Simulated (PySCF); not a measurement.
Gas-phase reaction: C₄H₂ + C₄H₆ (cyclic) → 4 C₂H₂ (acetylene)

Computed with PySCF and rigid-rotor harmonic-oscillator thermochemistry at 1 bar. 'Table' is the NASA 1993 thermochemical table (part measured, part estimated). After a fit of one offset per element over all species, the range-separated, M06-2X, PBE0/def2-QZVP and CCSD(T)/def2-TZVPP enthalpies, where run, lie to one side of the table for C₄H₂ (+23 kJ/mol): a fault of the table's entry, another state or a shared error of the levels is possible; this was not checked at source. † marks an energy on the PBE0/def2-TZVP geometry and frequencies; other levels use their own. CCSD(T) freezes the core. All species are closed-shell singlets. CCSD(T) isn't extrapolated to the basis-set limit; its ΔH°(298 K) is 321.8 kJ in def2-SVP and 293.8 kJ in def2-TZVPP. The harmonic model lacks anharmonicity and excited electronic states, which grow with temperature; levels with a mode under 35 cm⁻¹ are left out. The table's entry may be an old estimate for C₄H₂, C₄H₆ (cyclic) (not checked at source).

log10 K (1 bar standard state):

```csv
T (K),table,BLYP/def2-TZVP†,CCSD(T)/def2-SVP†,HF/def2-TZVP†,M06-2X/def2-TZVP†,PBE/def2-SVP
1000,-0.2,1.8,-1.0,3.1,-0.3,-5.9
1400,4.4,5.9,3.9,6.8,4.4,0.3
1800,7.0,8.1,6.6,8.8,6.9,3.7
2000,7.9,8.9,7.5,9.5,7.8,4.9
2500,9.4,10.2,9.1,10.7,9.3,6.9
```
Ten kJ in ΔG° is worth 0.52 decades in K at 1000 K and 0.21 at 2500 K.
